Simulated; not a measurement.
Ideal-gas functions of `[SiH3]BCl` at 500 K and 1 bar, from a frequency run at PBE0-D4/def2-TZVP.

Molar mass 78.38 g/mol, point group Cs (symmetry number 1), electronic degeneracy 1, moments of inertia 17.277, 187.479, 198.923 u Å². Harmonic wavenumbers (cm⁻¹, unscaled): 39, 185, 438, 479, 666, 754, 857, 888, 930, 941, 1071, 2206, 2209, 2234, 2632.

Use S(trans) = R[1.5 ln M + 2.5 ln T − 1.1517]; rotational temperatures θ = 24.2544 K / I; S(rot) = R[ln(√π/σ · √(T³/θAθBθC)) + 1.5]; for each mode x = 1.438777 ν̃/T, S = R[x/(eˣ − 1) − ln(1 − e⁻ˣ)] and H = RT x/(eˣ − 1); 1 cm⁻¹ = 0.0119627 kJ/mol; R = 8.31446 J/(mol·K).

Task: By hand: the entropy, in J/(mol·K).

Result: Translation 174.0. Rotation: θ = 1.4039, 0.1294, 0.1219 K, giving 110.6. Vibration, mode by mode: 26.50, 13.65, 6.92, 6.27, 4.07, 3.33, 2.64, 2.46, 2.24, 2.18, 1.62, 0.11, 0.11, 0.10, 0.04, in all 72.3. Electronic 0.0. Sum 356.9 J/(mol·K).

Task: By hand: H − E and G − E in kJ/mol, counted from the electronic energy.

Result: Zero-point energy ½ × 16529 × 0.0119627 = 98.9; thermal vibration 17.9; translation, rotation and pV give 4 RT = 16.6. H − E = 133.4 kJ/mol, and G − E = 133.4 − 500 × 356.9/1000 = -45.0 kJ/mol.

Vibration gives 20 % of the entropy, 26.5 J/(mol·K) of it from the mode under 150 cm⁻¹: soft modes count most, and the harmonic formula is weakest for them.

Wall times of runs on this molecule (7 atoms): PBE0-D4/def2-TZVP vibrational analysis, 48 s; PBE0-D4/def2-TZVP relaxation, 66 s. They ran on 2 threads of AMD EPYC 7R13. The hosts were shared, so the times are rough. The program was a development build.
